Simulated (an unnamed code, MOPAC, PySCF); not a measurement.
One group Y is varied and pulled off as a radical: Y-Sb(OH)2. Gas-phase values, no solvent. Each species was relaxed from one start; no search for lower structures was made at this level. In the def2 sets, heavy atoms carry core potentials. Strings in code marks are SMILES.

Quantity: electronic energy of homolysis of the metal–ligand bond (relaxed doublet parts, no counterpoise, zero-point or spin–orbit term), in kcal/mol. Semi-empirical values (MOPAC) are differences of heats of formation.

Level 1: CAM-B3LYP-D3(BJ)/def2-TZVP // B3LYP-D3(BJ)/def2-SVP (unnamed code)
Level 2: PBE-D3(BJ)/def2-TZVP // B3LYP-D3(BJ)/def2-SVP (unnamed code)
Level 3: B3LYP/6-31G* (LANL2DZ on Sb) // B3LYP-D3(BJ)/def2-SVP (PySCF)
Level 4: PM7 // B3LYP-D3(BJ)/def2-SVP (MOPAC)

| species | level 2 | level 3 | level 4 |
|---|---|---|---|
| vinyl: `C=[CH][Sb]([OH])[OH]` | 70.4 | 66.5 | 64.8 |
| n-butyl: `CCC[CH2][Sb]([OH])[OH]` | 60.7 | 56.4 | 39.6 |
| isopropyl: `C[CH](C)[Sb]([OH])[OH]` | 56.6 | 51.5 | 24.7 |

Question: What does level 1 give for each?

Answer: 
- vinyl: `C=[CH][Sb]([OH])[OH]`: 68.6
- n-butyl: `CCC[CH2][Sb]([OH])[OH]`: 58.1
- isopropyl: `C[CH](C)[Sb]([OH])[OH]`: 54.3
